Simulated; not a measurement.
Input (r2SCAN0/def2-TZVPD):

Input:
```yaml
crystal:
  periodic: [false, false, false]
  atoms:
    - {symbol: C, position_ang: [1.22575544, 0.17309225, 0.00894148]}
    - {symbol: C, position_ang: [-0.03107836, 0.64387051, -0.00922939]}
    - {symbol: H, position_ang: [1.47813325, -0.91357007, 0.02636841]}
    - {symbol: H, position_ang: [2.10642756, 0.82312597, 0.00806544]}
    - {symbol: C, position_ang: [-1.09160938, -0.43922734, -0.00400391]}
    - {symbol: H, position_ang: [-0.69725428, -1.48823368, 0.01421419]}
    - {symbol: H, position_ang: [-1.76093960, -0.33173915, 0.86187210]}
    - {symbol: H, position_ang: [-1.74477312, -0.35599558, -0.88476921]}
basis:
  gaussian:
    orbitals: def2-TZVPD
hamiltonian:
  xc: {name: r2SCAN0}
total_charge: -1
output: {forces: true}
```

Output:

```
Functional definition: r2SCAN0
integrals: 0.04 GiB planned
777 factors; their error is unknown
mean field: 0.59 GiB planned
mean field evaluation 1: about -3186.0469 eV, gradient 3.3e1 eV
mean field evaluation 2: about -3183.2266 eV, gradient 4.5e1 eV
mean field evaluation 4: about -3188.9881 eV, gradient 2.8e0 eV
mean field evaluation 8: about -3189.0161 eV, gradient 6.4e-2 eV
mean field evaluation 16: about -3189.0042 eV, gradient 2.5e-5 eV
mean field -3189.00417456 eV, -117.1937418305 hartree, gradient 2.6e-5 eV, S^2 0.000000; 0 other end points of the search recorded, 0 dependent functions left out
the calculation of the forces begins
reference -3189.00418580 eV, -117.1937422433 hartree; 12, 12 occupied and 144, 144 virtual orbitals, 777 factors
Total energy: -3189.00418580 eV, -117.1937422433 hartree
Atom 0 at     1.225755     0.173092     0.008941 Å, force    -0.067570     0.089857    -0.001873 eV/Å
Atom 1 at    -0.031078     0.643871    -0.009229 Å, force     0.121812    -0.372540     0.006301 eV/Å
Atom 2 at     1.478133    -0.913570     0.026368 Å, force    -0.085206     0.120579    -0.002463 eV/Å
Atom 3 at     2.106428     0.823126     0.008065 Å, force    -0.148907    -0.070624    -0.000397 eV/Å
Atom 4 at    -1.091609    -0.439227    -0.004004 Å, force     0.015536     0.039237    -0.000401 eV/Å
Atom 5 at    -0.697254    -1.488234     0.014214 Å, force    -0.007619     0.187756    -0.002678 eV/Å
Atom 6 at    -1.760940    -0.331739     0.861872 Å, force     0.087093     0.001193    -0.119788 eV/Å
Atom 7 at    -1.744773    -0.355996    -0.884769 Å, force     0.084861     0.004541     0.121300 eV/Å
Dipole moment:    -0.149567    -0.560388     0.006398 e Å
```

It need not be the lowest isomer of its formula. Whether it binds its extra electron was not tested at this geometry.
